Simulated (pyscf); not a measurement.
Single points on ωB97X-D3(BJ)/def2-SVP structures (PySCF, gas phase).

SMILES: [Hf]([O]CC(C)C)([OH])([OH])[OH]
```xyz
21

C     -0.7480     0.5754    -2.5996
C      0.6140     0.8476    -1.9551
C      1.5670    -0.3369    -2.1367
C      0.4649     1.2202    -0.4744
O     -0.0881     0.1834     0.2763
Hf    -0.8562    -1.5362     0.7212
O     -1.2886    -1.5766     2.6129
O      0.4300    -2.9174     0.2789
O     -2.4432    -1.8025    -0.3606
H     -1.2491    -0.2818    -2.1222
H     -1.4166     1.4463    -2.5013
H     -0.6407     0.3490    -3.6725
H      1.0605     1.7306    -2.4487
H      1.1801    -1.2394    -1.6367
H      2.5585    -0.1208    -1.7060
H      1.7042    -0.5755    -3.2035
H      1.4572     1.4833    -0.0608
H     -0.1745     2.1192    -0.3853
H     -1.4774    -1.5374     3.5470
H      1.0513    -3.5758    -0.0219
H     -3.1771    -1.9385    -0.9546
```
Charge 0, spin multiplicity 1.

Problem. What is the homolytic dissociation enthalpy (298 K, ωB97M-D3(BJ)/def2-TZVP) of the C–O bond of H₃C–CH(CH₃)–CH₂–O–Hf(OH)(OH)–OH, to •H₂C–CH(CH₃)–CH₃ + [O–Hf(OH)(OH)–OH]•?

Solution. C–O to •H₂C–CH(CH₃)–CH₃ + [O–Hf(OH)(OH)–OH]•: 99.7 kcal/mol. The 7 functionals that were run give +92.5 (r²SCAN) to +102.6 kcal/mol (M06-2X). The radicals are drawn with the spin at the cut bond; how far it spreads was not checked. •H₂C–CH(CH₃)–CH₃ lies 6.0 kcal/mol over its isomer H₃C–C•(CH₃)–CH₃, and others may lie lower still (electronic energy, ωB97M-D3(BJ)). Other isomers of [O–Hf(OH)(OH)–OH]• were not searched in full and may lie lower. Open-shell species with a d-block atom are single-reference here; other states, and whether the spin sits on metal or ligand, were not checked. Elements past Kr carry the def2 core potentials, without spin-orbit coupling.
